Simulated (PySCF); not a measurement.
Gas-phase reaction: 5 AlCH3 + C5H6 (cyclopentadiene) = 5 AlH + 2 C5H8 (cyclic)

Method: PySCF energies plus ideal-gas RRHO corrections (1 bar). † marks an energy on the PBE0/def2-TZVP geometry and frequencies; other levels use their own. 6-31G* has spherical d functions here. All species are closed-shell singlets. B3LYP is the form with VWN-RPA correlation. AlCH3: computed as isolated molecules; such fragments, hydroxides, amides, oligomers or adducts are transient or little studied in the gas. The harmonic model lacks anharmonicity and excited electronic states, which grow with temperature; levels with a mode under 35 cm⁻¹ are left out.

ΔH° and ΔS° at 298 K: B3LYP/6-31G* 244 kJ, 50 J/K; B3LYP/def2-TZVP† 291 kJ, 44 J/K; HF/6-31G* 186 kJ, 53 J/K.

With the heat capacities included, give log10 K (1 bar) at 500, 600, 1600, 2000, 2500 K from B3LYP/6-31G*, B3LYP/def2-TZVP†, HF/6-31G*.


```
T (K)  B3LYP/6-31G*  B3LYP/def2-TZVP†  HF/6-31G*
-----  ------------  ----------------  ---------
500           -23.1             -28.2      -16.8
600           -18.9             -23.2      -13.6
1600           -5.6              -7.5       -3.5
2000           -3.9              -5.5       -2.2
2500           -2.6              -4.0       -1.2
```
